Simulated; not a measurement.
Molecule: CH$_{2}$S, charge 0, multiplicity 1. SMILES: C=S
Geometry from a B3LYP-D3(BJ)/def2-TZVP optimisation:
```
C
H 1 1.0888
H 1 1.0888 2 115.51
S 1 1.6055 2 122.25 3 -180.00
```
Charge 0, spin multiplicity 1.

Wanted: enthalpy of formation at 298 K, in kcal/mol. Set-up: open shells spin-unrestricted; six Cartesian d functions in 6-31G* and its kin unless marked 5d; non-relativistic; spin-orbit terms left out; dispersion terms only where a functional's name holds one. Ab initio and DFT rows: single points at B3LYP-D3(BJ) geometries, with unscaled harmonic terms from B3LYP/6-31G* at its own minima, enthalpies of formation by atomisation with measured atoms.

```json
[
 {"species": "C=S (CH2S)", "coefficient": "+1", "E at B3LYP/6-31G*, Eh": "-437.46218", "E at B3LYP/def2-TZVPD, Eh": "-437.51097", "H(298 K) - E, kcal/mol": "18.05"},
 {"species": "C atom", "coefficient": "-1", "E at B3LYP/6-31G*, Eh": "-37.84628", "E at B3LYP/def2-TZVPD, Eh": "-37.85953", "H(298 K) - E, kcal/mol": "-"},
 {"species": "H atom", "coefficient": "-2", "E at B3LYP/6-31G*, Eh": "-0.50027", "E at B3LYP/def2-TZVPD, Eh": "-0.50215", "H(298 K) - E, kcal/mol": "-"},
 {"species": "S atom", "coefficient": "-1", "E at B3LYP/6-31G*, Eh": "-398.10499", "E at B3LYP/def2-TZVPD, Eh": "-398.13302", "H(298 K) - E, kcal/mol": "-"}
]
```

The atoms take no thermal term, since their enthalpies of formation at 0 K are used: the result is the sum of coefficient times E, plus the molecule's thermal term, plus number times (enthalpy of formation minus H(298) - H(0)) over the atoms. Measured values of the atoms (G2/97 table in ASE), kcal/mol:

| atom | number | enthalpy of formation of the gas at 0 K | H(298) - H(0) of the element's standard state |
|---|---|---|---|
| C | 1 | 169.98 | 0.25 |
| H | 2 | 51.63 | 1.01 |
| S | 1 | 65.66 | 1.05 |

 1 Eh = 627.5095 kcal/mol.

**Question.** Work the quantity out at each level.

**Answer.** 
- B3LYP/6-31G*: the sum of coefficient times E is -0.51037 Eh, or -320.26 kcal/mol; the thermal terms add 18.05; the atoms' measured terms add 335.58. Result: 33.4 kcal/mol.
- B3LYP/def2-TZVPD: the sum of coefficient times E is -0.51412 Eh, or -322.62 kcal/mol; the thermal terms add 18.05; the atoms' measured terms add 335.58. Result: 31.0 kcal/mol.
